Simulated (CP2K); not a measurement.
# Pade/SZV-MOLOPT-SR-GTH (core potential) run of C2H5F (SMILES CCF)

What is the energy change on altering one bond length of C2H5F at Pade/SZV-MOLOPT-SR-GTH (core potential)? 

The results are computed with CP2K 2026.2.

**1. The system as given**

C2H5F: 8 atoms, total charge 0, spin state singlet. SMILES: `CCF`. The shape is that of a PBE0-D4/def2-TZVP optimisation.

Bond lengths: C1–C2 1.504 Å, C2–F3 1.386 Å, C1–H4 1.093 Å, C1–H5 1.092 Å, C1–H6 1.091 Å, C2–H7 1.094 Å, C2–H8 1.094 Å. Some angles: C1–C2–F3 110.1°, C1–C2–H7 111.6°, C1–C2–H8 111.6°, F3–C2–H7 107.4°, F3–C2–H8 107.4°, C2–C1–H4 109.9°, C2–C1–H5 110.8°, C2–C1–H6 110.8°, H7–C2–H8 108.6°, H4–C1–H5 108.4°.

**2. The energy at Pade/SZV-MOLOPT-SR-GTH (core potential)**

mol.inp reads:

```
&GLOBAL
    PROJECT mol
    RUN_TYPE ENERGY
    PRINT_LEVEL MEDIUM
&END GLOBAL

&FORCE_EVAL
    METHOD Quickstep
    &DFT
        BASIS_SET_FILE_NAME BASIS_MOLOPT
        POTENTIAL_FILE_NAME GTH_POTENTIALS
        CHARGE 0
        MULTIPLICITY 1
        ! Quickstep
        &QS
            METHOD GPW
            EPS_DEFAULT 1.0E-10
        &END QS
        ! plane-wave cutoff in Ry
        &MGRID
            CUTOFF 400
            REL_CUTOFF 50
            NGRIDS 4
        &END MGRID
        &POISSON
            PERIODIC NONE
            POISSON_SOLVER WAVELET
        &END POISSON
        ! SCF settings
        &SCF
            SCF_GUESS ATOMIC
            EPS_SCF 1.0E-06
            MAX_SCF 100
            ADDED_MOS 10
            &DIAGONALIZATION
                ALGORITHM STANDARD
            &END DIAGONALIZATION
            &MIXING
                METHOD BROYDEN_MIXING
                ALPHA 0.4
                NBUFFER 8
            &END MIXING
        &END SCF
        &XC
            &XC_FUNCTIONAL PADE
            &END XC_FUNCTIONAL
        &END XC
        ! extra output
        &PRINT
            &MOMENTS
                PERIODIC F
                REFERENCE COM
                MAX_MOMENT 1
            &END MOMENTS
            &MO ON
                ENERGIES T
                OCCUPATION_NUMBERS T
                NDIGITS 6
                &EACH
                    QS_SCF 0
                &END EACH
                ADD_LAST NUMERIC
            &END MO
            &HIRSHFELD OFF
            &END HIRSHFELD
        &END PRINT
    &END DFT
    &SUBSYS
        ! vacuum box
        &CELL
            ABC [angstrom] 13.1 13.1 13.1
            PERIODIC NONE
        &END CELL
        &COORD
            C      6.008600     7.136150     6.298200
            C      6.818700     5.970150     6.793300
            F      8.103600     6.382850     7.109300
            H      4.996400     6.806650     6.050200
            H      6.458900     7.567750     5.402400
            H      5.940000     7.912250     7.062600
            H      6.904300     5.187750     6.033000
            H      6.384000     5.533250     7.697600
        &END COORD
        &KIND C
            BASIS_SET SZV-MOLOPT-SR-GTH-q4
            POTENTIAL GTH-PADE-q4
        &END KIND
        &KIND F
            BASIS_SET SZV-MOLOPT-SR-GTH-q7
            POTENTIAL GTH-PADE-q7
        &END KIND
        &KIND H
            BASIS_SET SZV-MOLOPT-SR-GTH-q1
            POTENTIAL GTH-PADE-q1
        &END KIND
    &END SUBSYS
&END FORCE_EVAL
```

Command:

```sh
OMP_NUM_THREADS=1 cp2k.psmp -i mol.inp -o mol.out
```

What it wrote:

```text
CP2K| version string:                                       CP2K version 2026.2
[...]
 GLOBAL| Method name                                                        CP2K
[...]
 GLOBAL| Run type                                                         ENERGY
[...]
 *** WARNING in qs_environment.F:2210 :: More added MOs requested than     ***
 *** available. The full set of unoccupied MOs will be used. Use           ***
 *** 'ADDED_MOS -1' to always use all available MOs and to get rid of this ***
[...]
 DFT| Spin restricted Kohn-Sham (RKS) calculation                            RKS
 DFT| Multiplicity                                                             1
[...]
 DFT| Charge                                                                   0
[...]
 FUNCTIONAL| PADE:
 QS| Method:                                                                 GPW
[...]
 QS| Density cutoff [a.u.]:                                                200.0
[...]
 QS| Relative density cutoff [a.u.]:                                        25.0
[...]
                             - Atoms:                                          8
[...]
                             - Spherical basis functions:                     17
[...]
 Number of electrons:                                                         20
[...]
     1 NoMix/Diag. 0.40E+00    2.6     1.38286956       -37.4832263504 -3.75E+01
[...]
    17 Broy./Diag. 0.40E+00    2.3     0.00000038       -38.4296110659  1.15E-05
  *** SCF run converged in    17 steps ***
[...]
  Overlap energy of the core charge distribution:               0.00000276191777
  Self energy of the core charge distribution:                -96.18476301813459
  Core Hamiltonian energy:                                     29.27176762002314
  Hartree energy:                                              38.30811471396846
  Exchange-correlation energy:                                 -9.82473314366146
  Total energy:                                               -38.42961106588668
[...]
                     Mulliken Population Analysis
 #  Atom  Element  Kind  Atomic population                           Net charge
       1     C        1          4.351433                             -0.351433
       2     C        1          3.997593                              0.002407
       3     F        2          7.339884                             -0.339884
       4     H        3          0.866599                              0.133401
       5     H        3          0.865176                              0.134824
       6     H        3          0.865169                              0.134831
       7     H        3          0.857072                              0.142928
       8     H        3          0.857074                              0.142926
 # Total charge                             20.000000                 -0.000000
[...]
  Dipole moment [Debye]
    X= -0.2213610E+01 Y= -0.4449188E+00 Z= -0.5995692E+00  Total=      2.3361308
 ENERGY| Total FORCE_EVAL ( QS ) energy [hartree]            -38.429611065886682
[...]
```

It took 42 s on 1 thread of Arm Neoverse V1, shared host; peak memory 2.6 GiB.

**3. The distorted shape at the same level**

run.inp reads:

```
&GLOBAL
 PROJECT run
 RUN_TYPE ENERGY
 PRINT_LEVEL MEDIUM
&END
&FORCE_EVAL
 METHOD Quickstep
 &DFT
  BASIS_SET_FILE_NAME BASIS_MOLOPT
  POTENTIAL_FILE_NAME GTH_POTENTIALS
  CHARGE 0
  MULTIPLICITY 1
  ! Quickstep
  &QS
   METHOD GPW
   EPS_DEFAULT 1.0E-10
  &END
  ! plane-wave cutoff in Ry
  &MGRID
   CUTOFF 400
   REL_CUTOFF 50
   NGRIDS 4
  &END
  &POISSON
   PERIODIC NONE
   POISSON_SOLVER WAVELET
  &END
  &SCF
   SCF_GUESS ATOMIC
   EPS_SCF 1.0E-06
   MAX_SCF 50
   &OT ON
    MINIMIZER CG
    PRECONDITIONER FULL_SINGLE_INVERSE
   &END
   &OUTER_SCF
    EPS_SCF 1.0E-06
    MAX_SCF 5
   &END
  &END
  ! functional
  &XC
   &XC_FUNCTIONAL PADE
   &END
  &END
  &PRINT
   &MOMENTS
    PERIODIC F
    REFERENCE COM
    MAX_MOMENT 1
   &END
   &MO_CUBES
    NLUMO 1
    NHOMO -1
    WRITE_CUBE F
   &END
   &HIRSHFELD OFF
   &END
  &END
 &END
 ! atoms, cell and kinds
 &SUBSYS
  &CELL
   ABC [angstrom] 13.1 13.1 13.1
   PERIODIC NONE
  &END
  &COORD
   UNIT bohr
   C     -1.2412345     0.6635150     0.3463207
   C      0.2896327    -1.5399057     1.2819241
   F      2.7177418    -0.7600157     1.8790775
   H     -3.1540153     0.0408502    -0.1223314
   H      0.0351489     1.8868915    -2.1928382
   H     -1.3708697     2.1301314     1.7908273
   H      0.4513932    -3.0184274    -0.1548347
   H     -0.5318313    -2.3655270     2.9908034
  &END
  &TOPOLOGY
   &CENTER_COORDINATES
   &END
  &END
  &KIND C
   BASIS_SET SZV-MOLOPT-SR-GTH-q4
   POTENTIAL GTH-PADE-q4
  &END
  &KIND F
   BASIS_SET SZV-MOLOPT-SR-GTH-q7
   POTENTIAL GTH-PADE-q7
  &END
  &KIND H
   BASIS_SET SZV-MOLOPT-SR-GTH-q1
   POTENTIAL GTH-PADE-q1
  &END
 &END
&END
```

Command:

```sh
OMP_NUM_THREADS=1 cp2k.psmp -i run.inp -o run.out
```

What it wrote, shortened:

```text
CP2K| version string:                                       CP2K version 2026.2
[...]
 GLOBAL| Method name                                                        CP2K
[...]
 GLOBAL| Run type                                                         ENERGY
[...]
 DFT| Spin restricted Kohn-Sham (RKS) calculation                            RKS
 DFT| Multiplicity                                                             1
[...]
 DFT| Charge                                                                   0
[...]
 FUNCTIONAL| PADE:
 QS| Method:                                                                 GPW
[...]
 QS| Density cutoff [a.u.]:                                                200.0
[...]
 QS| Relative density cutoff [a.u.]:                                        25.0
[...]
                             - Atoms:                                          8
[...]
                             - Spherical basis functions:                     17
[...]
 Number of electrons:                                                         20
[...]
     1 OT CG       0.80E-01    2.4     0.38646051       -35.3810175809 -3.54E+01
[...]
    33 OT CG       0.77E-01    1.7     0.00000076       -38.3275452841 -1.75E-11
  *** SCF run converged in    33 steps ***
[...]
  Overlap energy of the core charge distribution:               0.00000219998960
  Self energy of the core charge distribution:                -96.18476301813459
  Core Hamiltonian energy:                                     29.16865647116887
  Hartree energy:                                              38.42630506400431
  Exchange-correlation energy:                                 -9.73774600113217
  Total energy:                                               -38.32754528410398
[...]
                     Mulliken Population Analysis
 #  Atom  Element  Kind  Atomic population                           Net charge
       1     C        1          4.286695                             -0.286695
       2     C        1          4.007047                             -0.007047
       3     F        2          7.339454                             -0.339454
       4     H        3          0.877953                              0.122047
[...]
  Dipole moment [Debye]
    X= -0.2173778E+01 Y= -0.4555409E+00 Z= -0.6325884E+00  Total=      2.3093282
[...]
 HOMO - LUMO gap [eV] :    8.340687
 ENERGY| Total FORCE_EVAL ( QS ) energy [hartree]            -38.327545284103977
[...]
```

Wall time 1.7 min (1 thread of Arm Neoverse V1, shared host); peak memory 1.3 GiB.

**4. Summary of results**

Level: Pade/SZV-MOLOPT-SR-GTH (core potential).

| quantity | value |
| --- | --- |
| first shape: total energy | -38.42961 Eh |
| first shape: dipole moment | 2.34 D |
| first shape: HOMO energy | -6.60 eV |
| first shape: LUMO energy | 4.52 eV |
| first shape: HOMO–LUMO gap | 11.12 eV |
| distorted shape: total energy | -38.32755 Eh |
| distorted shape: dipole moment | 2.31 D |
| distorted shape: HOMO energy | -6.21 eV |
| distorted shape: LUMO energy | 2.13 eV |
| distorted shape: HOMO–LUMO gap | 8.34 eV |
| energy change with the C1–H5 bond stretched from 1.092 to 1.637 Å | 2.777 eV |

In words: With the C1–H5 bond stretched from 1.092 to 1.637 Å the energy rises by 2.78 eV (268 kJ/mol). The first shape isn't relaxed at this level, so the change isn't measured from a minimum. The minimal basis adds a large error of its own.
